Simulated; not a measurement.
hcp Tl, treated with LDA (PAW).

Settings: plane-wave cutoff 520 eV, 24×24×12 k mesh (along the axes of the cell as run), Fermi–Dirac smearing of the program's default width, scalar-relativistic PAW data made under PBE.

Computed at the level's own relaxed cell.

Hill averages of the elastic tensor: K = 42.6 GPa, G = 6.3 GPa. Volume 27.290 Å³/atom, mean atomic mass 204.383 u.

Q: Work out the density, the sound velocities of a polycrystal and the elastic Debye temperature at this level.

A: ρ = 1.66054 × 204.383/27.290 = 12.436 g/cm³. v_l = √[(K + 4G/3)/ρ] = 2.025 km/s and v_t = √(G/ρ) = 0.712 km/s. The mean follows from 3/v_m³ = 1/v_l³ + 2/v_t³: v_m = 0.809 km/s. Θ_D = (ħ/k_B) v_m (6π²/V)^(1/3) = 76.38 K Å s/km × 0.809 × 1.2946 Å⁻¹ = 80 K, counting all atoms of the cell.
